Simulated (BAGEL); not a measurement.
**UHF/3-21G (density fitting with qzvpp-jkfit) run of CH4ClSi (SMILES [SiH2]CCl)**

Aim: the vertical electron affinity of CH4ClSi at UHF/3-21G (density fitting with qzvpp-jkfit), from 2 runs. 

Program for the calculation: BAGEL 1.2.2.

**1. Starting point**

The species is CH4ClSi (7 atoms), meant as a doublet with charge 0. SMILES: `[SiH2]CCl`. The coordinates come from a GFN2-xTB relaxation. This is one conformer, not always the lowest.

Bond lengths: Si1–C2 1.907 Å, C2–Cl3 1.791 Å, Si1–H4 1.453 Å, Si1–H5 1.458 Å, C2–H6 1.088 Å, C2–H7 1.090 Å. Angles: Si1–C2–Cl3 109.2°, Si1–C2–H6 113.5°, Si1–C2–H7 112.5°, Cl3–C2–H6 106.7°, Cl3–C2–H7 106.2°, C2–Si1–H4 111.2°, C2–Si1–H5 109.9°, H6–C2–H7 108.3°, H4–Si1–H5 116.2°.

**2. A single-point energy at UHF/3-21G (density fitting with qzvpp-jkfit)**

Contents of hf.json:

```json
{ "bagel" : [

{
  "title" : "molecule",
  "basis" : "3-21g",
  "df_basis" : "qzvpp-jkfit",
  "angstrom" : "true",
  "geometry" : [
    { "atom" : "Si", "xyz" : [      -0.545550,       0.186730,      -1.006000 ] },
    { "atom" : "C", "xyz" : [       0.561640,      -0.080140,       0.523650 ] },
    { "atom" : "Cl", "xyz" : [       0.748560,      -1.837440,       0.815800 ] },
    { "atom" : "H", "xyz" : [      -1.797100,      -0.541410,      -0.881770 ] },
    { "atom" : "H", "xyz" : [      -0.656700,       1.611140,      -1.294190 ] },
    { "atom" : "H", "xyz" : [       1.563960,       0.327040,       0.409970 ] },
    { "atom" : "H", "xyz" : [       0.125200,       0.334090,       1.432550 ] }
  ]
},

{ "title" : "uhf", "nopen" : 1 },

{ "title" : "print", "file" : "orbitals.molden", "orbitals" : "true" }

]}
```

Run with:

```
$ BAGEL_NUM_THREADS=1 BAGEL hf.json > hf.out
```

Log:

```text
* using 1 threads per process

  ===============================================================
  ===============================================================

  *** Geometry ***

  { "atom" : "Si", "xyz" : [     -1.030940,      0.352869,     -1.901064 ] },
  { "atom" : "C", "xyz" : [      1.061346,     -0.151443,      0.989555 ] },
  { "atom" : "Cl", "xyz" : [      1.414573,     -3.472258,      1.541639 ] },
  { "atom" : "H", "xyz" : [     -3.396027,     -1.023117,     -1.666304 ] },
  { "atom" : "H", "xyz" : [     -1.240983,      3.044613,     -2.445665 ] },
  { "atom" : "H", "xyz" : [      2.955456,      0.618016,      0.774731 ] },
  { "atom" : "H", "xyz" : [      0.236594,      0.631339,      2.707127 ] },

  Number of auxiliary basis functions:      403

  Since a DF basis is specified, we compute 2- and 3-index integrals:
    o Being stored without compression. Storage requirement is 0.006 GB

  Number of basis functions:       43
  Number of electrons      :       41

    * METHOD: MOLECULE                             0.11

  *** Open-shell HF ***

  === Nuclear Repulsion ===
   132.9988306488

      * DIIS with orbital gradients will be used.

  === UHF iteration (3-21g) ===
      0       -784.58221493          0.02057247           0.04
      1       -784.61981693          0.00606938           0.04
      2       -784.62293691          0.00209656           0.04
      3       -784.62340359          0.00091016           0.04
      4       -784.62353877          0.00019630           0.04
      5       -784.62356579          0.00007989           0.04
      6       -784.62357988          0.00002153           0.04
      7       -784.62358291          0.00001049           0.04
      8       -784.62358411          0.00000337           0.04
      9       -784.62358421          0.00000111           0.04
     10       -784.62358422          0.00000046           0.04
     11       -784.62358422          0.00000020           0.04
     12       -784.62358422          0.00000011           0.04
     13       -784.62358422          0.00000007           0.04
     14       -784.62358422          0.00000005           0.04
     15       -784.62358422          0.00000002           0.04
     16       -784.62358422          0.00000001           0.04
    * SCF iteration converged.

    * S^2 (UHF) is 0.7544

    * Permanent dipole moment:
           (    0.110831,    -0.914155,     0.190724) a.u.

    * METHOD: UHF                                  0.80

    * METHOD: PRINT                                0.01

  ===============================================================
```

Wall time 1.1 s (1 thread of Arm Neoverse V1, shared host); peak memory 0.083 GiB.

**3. The singlet anion**

Contents of calc.json:

```json
{ "bagel": [

{
  "title": "molecule",
  "basis": "3-21g",
  "df_basis": "qzvpp-jkfit",
  "angstrom": true,
  "geometry": [
    { "atom": "Si", "xyz": [      -0.545550,       0.186730,      -1.006000 ] },
    { "atom": "C", "xyz": [       0.561640,      -0.080140,       0.523650 ] },
    { "atom": "Cl", "xyz": [       0.748560,      -1.837440,       0.815800 ] },
    { "atom": "H", "xyz": [      -1.797100,      -0.541410,      -0.881770 ] },
    { "atom": "H", "xyz": [      -0.656700,       1.611140,      -1.294190 ] },
    { "atom": "H", "xyz": [       1.563960,       0.327040,       0.409970 ] },
    { "atom": "H", "xyz": [       0.125200,       0.334090,       1.432550 ] }
  ]
},

{ "title": "hf", "charge": -1 },

{ "title": "print", "file": "orbitals.molden", "orbitals": true }

]}
```

Run with:

```
$ BAGEL_NUM_THREADS=1 BAGEL calc.json > calc.out
```

Log:

```text
* using 1 threads per process

  ===============================================================
  ===============================================================

  *** Geometry ***

  { "atom" : "Si", "xyz" : [     -1.030940,      0.352869,     -1.901064 ] },
  { "atom" : "C", "xyz" : [      1.061346,     -0.151443,      0.989555 ] },
  { "atom" : "Cl", "xyz" : [      1.414573,     -3.472258,      1.541639 ] },
  { "atom" : "H", "xyz" : [     -3.396027,     -1.023117,     -1.666304 ] },
  { "atom" : "H", "xyz" : [     -1.240983,      3.044613,     -2.445665 ] },
  { "atom" : "H", "xyz" : [      2.955456,      0.618016,      0.774731 ] },
  { "atom" : "H", "xyz" : [      0.236594,      0.631339,      2.707127 ] },

  Number of auxiliary basis functions:      403

  Since a DF basis is specified, we compute 2- and 3-index integrals:
    o Being stored without compression. Storage requirement is 0.006 GB

  Number of basis functions:       43
  Number of electrons      :       41

    * METHOD: MOLECULE                             0.11

  *** RHF ***

  === Nuclear Repulsion ===
   132.9988306488

      * DIIS with orbital gradients will be used.

  === RHF iteration (3-21g) ===
      0       -784.56729073          0.01080112           0.02
      1       -784.60268054          0.00221811           0.02
      2       -784.60489286          0.00068048           0.02
      3       -784.60513132          0.00013584           0.02
      4       -784.60515019          0.00004281           0.02
      5       -784.60515264          0.00001264           0.02
      6       -784.60515281          0.00000433           0.02
      7       -784.60515283          0.00000178           0.02
      8       -784.60515283          0.00000043           0.02
      9       -784.60515283          0.00000012           0.02
     10       -784.60515283          0.00000003           0.02
     11       -784.60515283          0.00000001           0.02
     12       -784.60515283          0.00000000           0.02
    * SCF iteration converged.

    * Permanent dipole moment:
           (   -0.751450,     0.170661,    -2.051758) a.u.

    * METHOD: HF                                   0.36

    * METHOD: PRINT                                0.01

  ===============================================================
```

It took 0.6 s on 1 thread of Arm Neoverse V1, shared host; peak memory 0.083 GiB.

**4. Results**

At UHF/3-21G (density fitting with qzvpp-jkfit):

| quantity | value |
| --- | --- |
| doublet CH4ClSi: total energy | -784.62358 Eh |
| doublet CH4ClSi: dipole moment | 2.39 D |
| doublet CH4ClSi: ⟨S²⟩ | 0.754 |
| singlet anion: total energy | -784.60515 Eh |
| singlet anion: HOMO energy | -0.26 eV |
| singlet anion: LUMO energy | 9.74 eV |
| singlet anion: HOMO–LUMO gap (to an unbound level, set by the basis) | 10.00 eV |
| vertical electron affinity (to the singlet anion) | -0.502 eV |

What this shows: The anion lies 0.50 eV (11.6 kcal/mol) above the neutral: the electron isn't bound at this level, and such a value depends on the basis. Without diffuse functions anions come out too high. Hartree–Fock misses the correlation that binds many anions.
